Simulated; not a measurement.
in.yaml

```yaml
crystal:
  periodic: [false, false, false]
  atoms:
    - {symbol: Al, position_ang: [0.002376, -0.004026, 0.000008]}
    - {symbol: H, position_ang: [1.588151, 0.011026, -0.000075]}
    - {symbol: H, position_ang: [-0.874265, 1.481611, -0.003027]}
    - {symbol: H, position_ang: [-0.777477, -1.384871, 0.002881]}
basis:
  gaussian: {orbitals: cc-pVDZ, fitting: {mean_field: def2-universal-jkfit}}
correlation: {active_space: {ras: {orbitals: [3, 0, 25], electrons: 6, max_holes: 3, max_particles: 3}, fixed_orbitals: true}}
scf: {lower_state_search: light}
output: {forces: true}
```

```sh
$ dft run in.yaml --threads 1 --pin off --events-out ev --progress --plain --max-ram 2393MiB
```

Output:

```
182 factors; integrals over basis functions are off by at most 4.5e-1 eV
mean field evaluation 1: about -6629.0535 eV, gradient 8.0e0 eV
mean field evaluation 2: about -6629.4169 eV, gradient 2.0e0 eV
mean field evaluation 4: about -6629.4441 eV, gradient 1.9e-1 eV
mean field evaluation 8: about -6629.4443 eV, gradient 2.0e-6 eV
mean field -6629.44433154 eV, -243.6275855853 hartree, gradient 2.0e-6 eV, S^2 0.000000; 0 other end points of the search recorded, 0 dependent functions left out
reference -6629.44433154 eV, -243.6275855853 hartree; 8, 8 occupied and 25, 25 virtual orbitals, 182 factors
state -6632.14207454 eV, -243.7267258120 hartree
the calculation of the forces begins
Total energy: -6632.14207454 eV, -243.7267258120 hartree
Atom 0 at     0.002376    -0.004026     0.000008 Å, force    -0.696050     1.179592    -0.002410 eV/Å
Atom 1 at     1.588151     0.011026    -0.000075 Å, force    -0.004526     0.029537    -0.000061 eV/Å
Atom 2 at    -0.874265     1.481611    -0.003027 Å, force     0.724244    -1.227372     0.002507 eV/Å
Atom 3 at    -0.777477    -1.384871     0.002881 Å, force    -0.023668     0.018242    -0.000037 eV/Å
Dipole moment:     0.027711    -0.046961     0.000096 e Å
```

Forces (eV/Å):
```
Al  -0.696  1.180 -0.002
H   -0.005  0.030  0.000
H    0.724 -1.227  0.003
H   -0.024  0.018  0.000
```

Ran on 1 thread of Arm Neoverse V2, shared host: 0.72 s wall, 0.15 GiB peak host memory.
